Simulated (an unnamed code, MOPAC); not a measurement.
Process, species as SMILES: CC=O → C1CO1

Wanted: isomerisation energy (enthalpy at 298 K), in kcal/mol. Set-up: no spin-orbit coupling; non-relativistic; no dispersion term unless named. Ab initio and DFT rows: single points at B3LYP-D3(BJ) geometries (unnamed code), with unscaled harmonic terms from B3LYP/6-31G* at its own minima. Semi-empirical rows: MOPAC heats of formation at their own minima for 298 K.

```csv
species,coefficient,"E at HF/STO-3G (unnamed code), Eh","E at wB97M-V/def2-TZVPD (unnamed code), Eh","H(298 K) - E, kcal/mol","heat of formation at PM3 (MOPAC), kcal/mol"
CC=O,-1,-150.94426,-153.82732,38.06,-44.23
C1CO1,+1,-150.92767,-153.78630,38.73,-8.17
```

Measured values: Active Thermochemical Tables 1.112 (ions: stationary electron), as tabulated in the package chemicals; they hold spin-orbit and core effects, anharmonicity.  Value to compare with, the measured value: 26.9 kcal/mol. 1 Eh = 627.5095 kcal/mol.

### Question
Compute it at each level from the table, and compare with the measured value.

### Answer

- HF/STO-3G: the sum of coefficient times E is 0.01659 Eh, or 10.41 kcal/mol; the thermal terms add 0.67. Result: 11.1 kcal/mol. Its error against the measured value is -15.8 kcal/mol.
- wB97M-V/def2-TZVPD: the sum of coefficient times E is 0.04102 Eh, or 25.74 kcal/mol; the thermal terms add 0.67. Result: 26.4 kcal/mol. Its error against the measured value is -0.5 kcal/mol.
- PM3: the sum of coefficient times heat of formation is 36.06 kcal/mol; it needs no thermal term. Its error against the measured value is 9.2 kcal/mol.
